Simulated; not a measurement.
Born–Oppenheimer molecular dynamics of BH₄NO (7 atoms, charge 0, multiplicity 1). It starts from a relaxed structure.

Computed with RKS PBE0-D4/def2-SVP.

* ensemble: NVE (velocity Verlet)
* time step: 2.5 fs
* steps asked: 40
* starting velocities drawn for: 400 K
* seed: 696441

First frame:

```xyz
7
Properties=species:S:1:pos:R:3
B 0.038 -0.037 -0.124
H -0.127 0.536 0.936
N 1.290 0.020 -0.749
H 1.476 -0.438 -1.631
H 2.074 0.521 -0.360
O -0.973 -0.738 -0.724
H -1.785 -0.711 -0.214
```

Task: What does the run give?

Result: All steps were run.

| Property | Result |
| --- | --- |
| steps done | 40 |
| time covered | 100 fs |
| mean temperature over the second half | 207876 K |
| spread of the potential energy over the second half | 404.4 meV per atom |
| mean potential energy of the second half above the start | 2781.1 meV per atom |

The conserved energy changed by up to 22000 meV per atom, so the integration failed: the time step of 2.5 fs is too long for the fastest motions that this run met, and the later frames carry no physical meaning.

Task: What happens to the structure?

Result: Parted: B1–H2 1.22 → 7.09 Å, B1–N3 1.40 → 2.20 Å, N3–H4 1.01 → 122.02 Å, N3–H5 1.01 → 5.64 Å. It ends as BHO + H + H + H + N. Pairs count as bonded within 1.25 times the sum of covalent radii (0.12 Å more for H–H). Another seed would give other details.

Task: How do temperature and energy run in time?

Result: 
| time (fs) | T (K) | potential energy less start (eV) | conserved less start (meV/atom) |
| --- | --- | --- | --- |
| 0.0 | 400 | 0.000 | 0.00 |
| 7.5 | 176 | 0.245 | 14.34 |
| 15.0 | 762 | 0.787 | 145.86 |
| 22.5 | 3919 | 5.847 | 1160.11 |
| 30.0 | 207211 | 15.044 | 21243.69 |
| 37.5 | 209255 | 13.465 | 21206.84 |
| 45.0 | 206836 | 17.837 | 21608.14 |
| 52.5 | 204758 | 19.194 | 21610.13 |
| 60.0 | 208426 | 16.402 | 21549.79 |
| 67.5 | 208212 | 16.475 | 21540.49 |
| 75.0 | 214372 | 18.271 | 22365.83 |
| 82.5 | 209371 | 20.623 | 22240.11 |
| 90.0 | 206779 | 22.461 | 22265.90 |
| 97.5 | 204028 | 24.260 | 22268.80 |

The run took 68 s on 1 thread of Arm Neoverse V2, with other jobs on the host, peak memory 0.11 GiB.
